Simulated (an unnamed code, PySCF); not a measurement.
Dissociation curve of ClNa, triplet (an excited spin state: the ground state is a singlet).

Methods: UKS-B3LYP/6-31G* = unrestricted B3LYP/6-31G*, spherical d (PySCF); ROMP2 = MP2 on ROHF/cc-pVDZ, frozen core (unnamed code); UCCSD = CCSD on UHF/cc-pVDZ, frozen core (unnamed code).

Energies are in eV, each relative to the lowest point of its own curve between 3.89 and 5.84 Å, where full CI is lowest.

```json
[
 {"R / Å": "1.94", "UKS-B3LYP/6-31G*": "2.447", "ROMP2": "2.664", "UCCSD": "2.650"},
 {"R / Å": "2.07", "UKS-B3LYP/6-31G*": "1.532", "ROMP2": "1.674", "UCCSD": "1.663"},
 {"R / Å": "2.24", "UKS-B3LYP/6-31G*": "0.835", "ROMP2": "0.922", "UCCSD": "0.912"},
 {"R / Å": "2.32", "UKS-B3LYP/6-31G*": "0.630", "ROMP2": "0.700", "UCCSD": "0.690"},
 {"R / Å": "2.43", "UKS-B3LYP/6-31G*": "0.429", "ROMP2": "0.482", "UCCSD": "0.472"},
 {"R / Å": "2.56", "UKS-B3LYP/6-31G*": "0.275", "ROMP2": "0.313", "UCCSD": "0.304"},
 {"R / Å": "2.62", "UKS-B3LYP/6-31G*": "0.225", "ROMP2": "0.257", "UCCSD": "0.248"},
 {"R / Å": "2.70", "UKS-B3LYP/6-31G*": "0.173", "ROMP2": "0.199", "UCCSD": "0.191"},
 {"R / Å": "2.77", "UKS-B3LYP/6-31G*": "0.138", "ROMP2": "0.160", "UCCSD": "0.152"},
 {"R / Å": "2.90", "UKS-B3LYP/6-31G*": "0.092", "ROMP2": "0.109", "UCCSD": "0.101"},
 {"R / Å": "3.05", "UKS-B3LYP/6-31G*": "0.059", "ROMP2": "0.071", "UCCSD": "0.065"},
 {"R / Å": "3.18", "UKS-B3LYP/6-31G*": "0.041", "ROMP2": "0.051", "UCCSD": "0.045"},
 {"R / Å": "3.37", "UKS-B3LYP/6-31G*": "0.024", "ROMP2": "0.032", "UCCSD": "0.027"},
 {"R / Å": "3.65", "UKS-B3LYP/6-31G*": "0.011", "ROMP2": "0.017", "UCCSD": "0.013"},
 {"R / Å": "3.89", "UKS-B3LYP/6-31G*": "0.005", "ROMP2": "0.009", "UCCSD": "0.007"},
 {"R / Å": "4.31", "UKS-B3LYP/6-31G*": "0.001", "ROMP2": "0.003", "UCCSD": "0.002"},
 {"R / Å": "4.71", "UKS-B3LYP/6-31G*": "0.000", "ROMP2": "0.000", "UCCSD": "0.000"},
 {"R / Å": "5.26", "UKS-B3LYP/6-31G*": "0.000", "ROMP2": "0.000", "UCCSD": "0.000"},
 {"R / Å": "5.84", "UKS-B3LYP/6-31G*": "0.001", "ROMP2": "0.001", "UCCSD": "0.002"},
 {"R / Å": "6.75", "UKS-B3LYP/6-31G*": "0.003", "ROMP2": "0.003", "UCCSD": "0.004"},
 {"R / Å": "7.76", "UKS-B3LYP/6-31G*": "0.004", "ROMP2": "0.006", "UCCSD": "0.007"},
 {"R / Å": "9.15", "UKS-B3LYP/6-31G*": "0.004", "ROMP2": "0.007", "UCCSD": "0.008"}
]
```

At the longest distance, 9.15 Å, UCCSD lies highest above its minimum (0.008 eV) and UKS-B3LYP/6-31G* lowest (0.004 eV).

These wells of a few meV are not corrected for basis-set superposition error, which in such small bases can be as large as the wells themselves.
